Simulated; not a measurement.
Smallest direct gap on the k points sampled of tetragonal perovskite BaTiO3 (room-temperature form, which distorts further on cooling) at several levels of theory

No measured gap is used here.

| level (code) | value (eV) | cell (Å³/atom) |
|---|---|---|
| LDA+SOC | 2.09 | 12.87 |
| PBE | [?] | 12.87 |
| PBEsol-D3(BJ) | 2.10 | 12.33 |
| dielectric-dependent PBE hybrid | 3.58 | 12.87 |
| Hartree–Fock | 12.34 | 12.87 |

Q: Complete the blanks.

A: 
- PBE, value (eV): 2.22

At these levels the smallest gap is indirect and lower: LDA+SOC 1.78, PBE 1.87, PBEsol-D3(BJ) 1.87, dielectric-dependent PBE hybrid 3.25, Hartree–Fock 12.14 eV. Computed values are for a static lattice. Levels without +SOC have no spin–orbit coupling; where heavier elements are present it shifts gaps, mostly down, and can invert bands.  The dielectric-dependent PBE hybrid took an exact-exchange fraction of 0.163 (1/ε∞ as computed). PBEsol-D3(BJ): the relaxation could not lower the start's symmetry, so the cell can be a saddle point above a distorted one. LDA+SOC, PBE, the dielectric-dependent PBE hybrid and Hartree–Fock are at the measured cell (atoms relaxed with PBEsol); PBEsol-D3(BJ) is at the level's own equilibrium cell. Cutoffs and k meshes differ between the levels. The program's density-functional and Hartree–Fock values are scalar-relativistic unless marked +SOC, with PAW data made under PBE.
